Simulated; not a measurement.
Input (BHLYP/def2-TZVPD):

Input:
```yaml
crystal:
  periodic: [false, false, false]
  atoms:
    - {symbol: O, position_ang: [0.32344914, 1.28933772, 0.33469062]}
    - {symbol: C, position_ang: [-0.06628347, 0.13205167, 0.02906921]}
    - {symbol: N, position_ang: [0.99352240, -0.76892505, -0.43544358]}
    - {symbol: C, position_ang: [-1.34549177, -0.39777089, 0.05614525]}
    - {symbol: H, position_ang: [0.80714627, -1.72470693, -0.15261941]}
    - {symbol: H, position_ang: [-1.55170757, -1.39883087, -0.30543238]}
    - {symbol: H, position_ang: [-2.18037315, 0.23739520, 0.32008866]}
    - {symbol: H, position_ang: [1.85333598, -0.45176843, -0.00274350]}
basis:
  gaussian:
    orbitals: def2-TZVPD
hamiltonian:
  xc: {name: BHLYP}
total_charge: -1
output: {forces: true}
```

End of the output:

```
WARN dft: RAYON_NUM_THREADS=4 ignored (pool sized by the plan → 4); use --threads N
Functional definition: BHLYP
integrals: 0.08 GiB planned
1062 factors; their error is unknown
mean field: 0.88 GiB planned
mean field evaluation 1: about -5671.7751 eV, gradient 4.1e1 eV
mean field evaluation 2: about -5672.2272 eV, gradient 4.0e1 eV
mean field evaluation 4: about -5675.2852 eV, gradient 2.7e0 eV
mean field evaluation 8: about -5675.2986 eV, gradient 3.0e-2 eV
mean field evaluation 16: about -5675.3338 eV, gradient 1.0e-4 eV
mean field -5675.33377000 eV, -208.5646691682 hartree, gradient 3.8e-5 eV, S^2 0.000000; 0 other end points of the search recorded, 0 dependent functions left out
the calculation of the forces begins
reference -5675.33394459 eV, -208.5646755840 hartree; 16, 16 occupied and 171, 171 virtual orbitals, 1062 factors
Total energy: -5675.33394459 eV, -208.5646755840 hartree
Atom 0 at     0.323449     1.289338     0.334691 Å, force    -0.251859    -0.791753    -0.202356 eV/Å
Atom 1 at    -0.066283     0.132052     0.029069 Å, force     0.103733     0.084049    -0.043358 eV/Å
Atom 2 at     0.993522    -0.768925    -0.435444 Å, force    -0.142648     0.128242     0.588300 eV/Å
Atom 3 at    -1.345492    -0.397771     0.056145 Å, force     0.251249     0.182102    -0.024135 eV/Å
Atom 4 at     0.807146    -1.724707    -0.152619 Å, force     0.077218     0.433252    -0.146801 eV/Å
Atom 5 at    -1.551708    -1.398831    -0.305432 Å, force     0.092266     0.257412     0.090686 eV/Å
Atom 6 at    -2.180373     0.237395     0.320089 Å, force     0.210606    -0.151947    -0.053139 eV/Å
Atom 7 at     1.853336    -0.451768    -0.002743 Å, force    -0.340564    -0.141357    -0.209197 eV/Å
Dipole moment:     0.317736    -0.604590     0.015470 e Å
```
